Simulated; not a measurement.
Reaction (atomization): `CNC(C)=S` → 3 C• + 7 H• + N• + S•

Computed with an electronic-structure code on PBE0-D4/def2-TZVP structures; ΔE is electronic, products minus reactants. CCSD(T)/CBS is the MP2 limit (def2-TZVPP, def2-QZVPP) plus CCSD(T) − MP2 in def2-TZVPP, frozen cores. This one scheme is used for every species, atoms too. Functionals use def2-TZVPP. B3LYP here is the variant with VWN-RPA as its local correlation; programs differ in this. Open shells (•) are unrestricted, without spin–orbit coupling. Spin–orbit coupling would lower the free atoms: a little for C, S.

```csv
level,ΔE (kJ/mol),difference from CCSD(T)/CBS
PBE-D4,4757.6,149.8
r2SCAN-D4,4634.4,26.6
PBE0-D4,4661.6,53.8
B3LYP-D4,4634.7,26.9
ωB97X-V,4631.9,24.1
ωB97M-V,4639.8,32.0
B2PLYP,4575.0,-32.8
PBE,4732.9,125.1
r2SCAN,4628.2,20.4
PBE0,4640.8,33.0
B3LYP,4595.1,-12.7
HF/def2-TZVPP,3290.1,-1317.7
MP2/def2-TZVPP,4552.8,-55.0
SCS-MP2/def2-TZVPP,4535.8,-72.0
CCSD/def2-TZVPP,4404.4,-203.4
CCSD(T)/def2-TZVPP,4483.1,-124.7
HF/def2-QZVPP,3295.7,-1312.1
MP2/def2-QZVPP,4626.3,18.5
SCS-MP2/def2-QZVPP,4619.0,11.2
HF/CBS(def2),3296.6,-1311.2
MP2/CBS(def2),4677.5,69.7
CCSD/CBS(def2),4529.0,-78.8
CCSD(T)/CBS,4607.8,0
```

Largest T1 diagnostic among the species: 0.015.

From PBE to PBE0 (25 % exact exchange), in def2-TZVPP and without D4, ΔE moves by −92.1 kJ/mol: exact exchange takes away binding that semilocal exchange gives to molecules. The D4 term adds +39.6 kJ/mol with B3LYP and +20.8 kJ/mol with PBE0; it sums over pairs of atoms, weighted by their polarisabilities, and B3LYP, whose exchange is more repulsive, gets the larger term.

For atomizations the MP2-based limit and the directly extrapolated one differ by several kJ/mol either way, and by 10 to 25 for some Ge, Se and Sn compounds, so smaller differences from it don't rank the levels.

Wall-clock times of runs on species here (12 atoms): PBE-D4/def2-TZVPP single point, 2.6 s; B3LYP-D4/def2-TZVPP single point, 5 s; r2SCAN-D4/def2-TZVPP single point, 6 s; wB97M-V/def2-TZVPP single point, 12 s; PBE0-D4/def2-TZVP relaxation, 23 s; CCSD(T)/def2-TZVPP single point, 3.3 min. They ran on 4 threads of Arm Neoverse V1. The hosts were shared with other jobs. The program was a development build.
